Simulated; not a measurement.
Job for the program: R-BLYP/def2-TZVPPD on CH3F (SMILES CF). Files ending in .json are basis or fitting sets from the Basis Set Exchange.

Input:
```yaml
crystal:
  periodic: [false, false, false]
  atoms:
    - {symbol: C, position_ang: [-0.68172058, 0.49251266, -0.30165832]}
    - {symbol: F, position_ang: [0.31605755, -0.27142533, 0.29945556]}
    - {symbol: H, position_ang: [-0.48880645, 0.53151060, -1.37406917]}
    - {symbol: H, position_ang: [-1.64547436, 0.02295301, -0.10493167]}
    - {symbol: H, position_ang: [-0.65735704, 1.49457292, 0.12639161]}
basis:
  gaussian:
    orbitals: def2-TZVPPD.json
hamiltonian:
  xc: {name: BLYP}
scf: {lower_state_search: off}
```

The head of its log:

```
WARN dft: RAYON_NUM_THREADS=1 ignored (pool sized by the plan → 1); use --threads N
Functional definition: BLYP
these checks for a lower state are left out or cut short: stability, starts, cluster_reference, orbital_swaps, neighbouring_geometries, increment
integrals: 0.02 GiB planned
548 factors; their error is unknown
mean field: 0.30 GiB planned
mean field evaluation 1: about -3799.2066 eV, gradient 4.4e1 eV
mean field evaluation 2: about -3795.2020 eV, gradient 6.0e1 eV
```

What total energy does the run end on?

-139.7741 hartree.
